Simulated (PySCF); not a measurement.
**PBE0/STO-3G run of SiH2O (oxosilane)**

Aim: the energy change on altering one bond length of SiH2O (oxosilane) at PBE0/STO-3G, from 2 runs. Input form: a Python script.

Program for the calculation: PySCF 2.14.0.

18 further runs of the same task are left out: 8 that didn't finish, 10 set aside as unsound or not needed.

## Step 1: Starting point

SiH2O has 4 atoms, charge 0, and is taken as a singlet. SMILES: `O=[SiH2]`. The coordinates come from a PBE0-D4/def2-TZVP relaxation.

Bond lengths: O1–Si2 1.516 Å, Si2–H3 1.485 Å, Si2–H4 1.486 Å. Angles: O1–Si2–H3 124.0°, O1–Si2–H4 124.0°, H3–Si2–H4 111.9°.

## Step 2: A single-point energy at PBE0/STO-3G

File calc.py:

```python
from pyscf import gto, dft

mol = gto.M(
    atom=[
    ('O', (-0.283200, 0.413500, 1.469500)),
    ('Si', (-0.006700, 0.009800, 0.034900)),
    ('H', (0.439900, -1.346000, -0.376200)),
    ('H', (-0.150000, 0.922700, -1.128300)),
],
    spin=0,
    max_memory=1860,
    basis='sto-3g',
    verbose=3,
)

mf = dft.RKS(mol, xc='pbe0')
mf.conv_tol = 1e-10
mf.grids.level = 5
mf.kernel()
if not mf.converged:
    mf = mf.newton().run(mf.mo_coeff, mf.mo_occ)

e_tot = mf.e_tot
print('E(%s) = %.9f' % ('PBE0', e_tot))
```

The run is started by

```console
$ OMP_NUM_THREADS=1 python calc.py
```

The log of the run:

```text
converged SCF energy = -361.240743629863
E(PBE0) = -361.240743630
```

Wall time 1.8 s (1 thread of Arm Neoverse V2, shared host); peak memory 0.18 GiB.

## Step 3: The distorted shape

File geometry.xyz:

```xyz
4

O     -0.780899     1.140159     4.051776
Si    -0.006700     0.009800     0.034900
H      0.439900    -1.346000    -0.376200
H     -0.150000     0.922700    -1.128300
```

File run.py:

```python
from pyscf import gto, dft

mol = gto.Mole()
mol.atom = 'geometry.xyz'
mol.basis = 'sto-3g'
mol.charge = 0
mol.verbose = 3
mol.spin = 0
mol.max_memory = 1860
mol.build()

calc0 = dft.RKS(mol, xc='pbe0')
calc0.grids.level = 5
calc0.conv_tol = 1e-10
calc0.kernel()
if not calc0.converged:
    calc0 = calc0.newton().run(calc0.mo_coeff, calc0.mo_occ)

e_tot = calc0.e_tot
print('Final energy', e_tot)
```

The run is started by

```console
$ OMP_NUM_THREADS=1 python run.py
```

The log of the run:

```text
converged SCF energy = -360.925905110954
Final energy -360.92590511095443
```

It took 2.4 s on 1 thread of Arm Neoverse V2, shared host; peak memory 0.18 GiB.

## Step 4: Results

Level: PBE0/STO-3G.

| quantity | value |
| --- | --- |
| first shape: total energy | -361.24074 Eh |
| first shape: dipole moment | 1.76 D |
| first shape: HOMO energy | -3.75 eV |
| first shape: LUMO energy | 2.78 eV |
| first shape: HOMO–LUMO gap | 6.53 eV |
| distorted shape: total energy | -360.92591 Eh |
| distorted shape: dipole moment | 0.67 D |
| distorted shape: HOMO energy | -2.50 eV |
| distorted shape: LUMO energy | -1.65 eV |
| distorted shape: HOMO–LUMO gap | 0.85 eV |
| energy change with the O1–Si2 bond stretched from 1.516 to 4.244 Å | 8.567 eV |

One bond (distorted shape) is far stretched, which a spin-restricted single reference describes badly; a broken-symmetry solution may lie lower. With the O1–Si2 bond stretched from 1.516 to 4.244 Å the energy rises by 8.57 eV (198 kcal/mol). The first shape isn't relaxed at this level, so the change isn't measured from a minimum. A restricted reference can't describe the breaking bond well at this length. The minimal basis adds a large error of its own. Mulliken charges (first shape) run from -0.39 on O1 to +0.62 on Si2.
